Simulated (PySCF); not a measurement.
The same groups moved round the core (propene methyl). All species are isolated molecules in the gas phase. One relaxed conformer stands for each flexible species; it need not be the lowest. Strings in code marks are SMILES.

All values below come from B3LYP-D3(BJ)/def2-TZVP // PBE0-D3(BJ)/def2-TZVP (PySCF). All candidates: neutral, multiplicity 1. B3LYP has the VWN-RPA correlation part, as in Gaussian. Delta-SCF ions had no search for a lower state. Excitations are Tamm–Dancoff values on a coarser integration grid. The basis has no diffuse functions, so Rydberg states are missing or too high.

```yaml
brightest of the four lowest singlets (TDA): 7.79 eV
vertical ionisation energy (Delta-SCF): 9.64 eV
HOMO: -7.15 eV
```

Q: Say which member has these values.
A) `C/C=C/C`
B) `C=C(C)C`
C) `C=CCC` (C–C–C–C torsion 120°)

A: C, `C=CCC` (C–C–C–C torsion 120°). The others give `C=C(C)C`: 7.61 eV, 9.26 eV, -6.83 eV; `C/C=C/C`: 7.68 eV, 9.10 eV, -6.69 eV
